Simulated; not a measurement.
## One arrangement of a pair

The pair of HF (SMILES F, atoms 1–2) and C3H6 (SMILES C1CC1, atoms 3–11), both closed shells, in one local arrangement (a lower one may exist), relaxed at PBE0-D4/def2-TZVP:

F1  (-1.965, 0.471, -1.981)
H2  (-1.320, 0.317, -1.327)
C3  (-0.139, -0.745, 0.094)
C4  (0.268, 0.715, 0.038)
C5  (0.960, -0.230, 0.964)
H6  (-1.081, -0.996, 0.565)
H7  (0.133, -1.384, -0.738)
H8  (-0.401, 1.448, 0.471)
H9  (0.813, 1.061, -0.831)
H10  (1.973, -0.521, 0.721)
H11  (0.760, -0.134, 2.023)
(Å)

Basis: def2-TZVPPD, with def2-QZVPPD for the basis limit; cores frozen in the correlated methods. B3LYP uses VWN-RPA correlation. Extrapolation: Hartree–Fock as exp(−7.88 √X), correlation as X^−2.97. Interaction energies count from these two fragments, frozen as in the pair, with the counterpoise correction; negative means bound.

(1) What is the interaction energy by CCSD(T) at an estimated basis limit (MP2 extrapolated from triple and quadruple zeta, plus CCSD(T) − MP2 in triple zeta)? (Judge from chemistry; the value comes from the calculation.)

T1 diagnostic: at most 0.011.

Answers

(1) The calculation gives: -4.65 kcal/mol. Hartree–Fock alone gives -1.95 kcal/mol at the basis limit. It counts from the two fragments frozen as in the pair.

The same quantity by other methods in triple zeta, and each one's difference from that estimate:
```tsv
method	E_int (kcal/mol)	difference
PBE-D4	-5.24	-0.58
revPBE-D4	-4.27	0.38
BLYP-D4	-4.12	0.53
r2SCAN-D4	-5.65	-1.00
B97M-V	-4.67	-0.02
PBE0-D4	-5.17	-0.51
B3LYP-D4	-4.47	0.18
HSE06-D4	-5.14	-0.49
wB97X-V	-4.81	-0.16
wB97M-V	-4.84	-0.19
B2PLYP	-3.97	0.68
HF	-1.98	2.68
MP2	-4.43	0.22
CCSD	-3.82	0.83
CCSD(T)	-4.25	0.40
```
Differences are method less estimate.

Basis-set superposition shift (counterpoise-corrected less uncorrected): CCSD(T) 0.66; MP2 0.66; HF 0.06; PBE0-D4 0.07; wB97M-V 0.07 kcal/mol.

For scale, one of the runs: CCSD(T)/def2-TZVPPD, 270 basis functions, launched by `dft run in.yaml --threads 4 --pin off --events-out ev --progress --plain --max-ram 9574MiB`. The run took 110 s on 4 CPU threads of an AMD EPYC 7B13 (shared host), with 7.4 GiB of host memory at its peak.
